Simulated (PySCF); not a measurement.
Bonds broken one at a time in the series allenyl-X. Gas-phase values, no solvent. One relaxed conformer stands for each flexible species; it need not be the lowest. Strings in code marks are SMILES.

Method: ωB97X-D3(BJ)/def2-TZVP // B3LYP-D3(BJ)/def2-TZVP (PySCF). 

```
species                      dipole moment (D)
---------------------------  -----------------
whole molecule (`C=C=CBr`)                1.78
radical fragment (`[NH2]`)                1.97
radical fragment (`[CH]=O`)               1.68
radical fragment (`C[S]`)                    …
```

Problem. Fill in the missing entries.

Solution. 
- radical fragment (`C[S]`), dipole moment (D): 1.73
